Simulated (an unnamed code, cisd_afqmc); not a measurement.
Barrier from CH2O (formaldehyde, SMILES C=O) + H (doublet) to the saddle point below; geometries are wB97X-D3(BJ)/def2-SVP stationary points, and the saddle point found need not be the lowest.
```
C
O 1 1.1856
H 1 1.1223 2 124.72
H 1 1.2574 3 113.35 2 180.00
H 4 1.0970 3 150.13 1 -180.00
```
Charge 0, spin multiplicity 2.

Property: barrier height (electronic, no zero-point energy), in kcal/mol. Open shells are spin-unrestricted; no spin-orbit coupling. The Monte Carlo rows (phaseless AFQMC, CISD trial, step 0.005/hartree) carry one-sigma bars that omit the constraint's bias. Outlying blocks are dropped, and bars are widened where a walk drifts. Over all cases where full CI ran beside it in this data, AFQMC minus full CI had a median of +0.1 mEh and passed +0.4 mEh in a tenth of the cases. CBS(X,Y): correlation extrapolated as X^-3, Hartree-Fock from the larger set (Q,5: extrapolated as (X+1)exp(-9√X)). A bracket is a step between two methods taken in the basis named. The functionals are non-relativistic, so their misses hold any scalar relativity. 'core' is core correlation in cc-pwCVTZ, 'X2C' scalar relativity in cc-pVTZ-DK, both at CCSD(T). For partners of very few electrons the exact lower level stands in for a higher one. The UHF reference of CH3O (saddle point or complex, doublet) is spin-contaminated (<S^2> up to 0.04 over the pure value in the sets run).

CCSD(T)/CBS(cc-pVQZ,cc-pV5Z) + [AFQMC/CISD - CCSD(T)]/cc-pVTZ + core + X2C (unnamed code + cisd_afqmc) gives 6.6 ± 0.3 kcal/mol.

### Question
What does PBE/def2-TZVPD (unnamed code) give here, and how do the other levels compare?

### Answer
PBE gives -1.0 kcal/mol, 7.6 kcal/mol below it. Differences of the others: r2SCAN/def2-TZVPD (unnamed code) -8.2; B3LYP/def2-TZVPD (unnamed code) -5.8; PBE0/def2-TZVPD (unnamed code) -3.6; wB97M-V/def2-TZVPD (unnamed code) -0.6; CCSD(T)/CBS(cc-pVQZ,cc-pV5Z) + core + X2C (unnamed code) 0.5 kcal/mol.
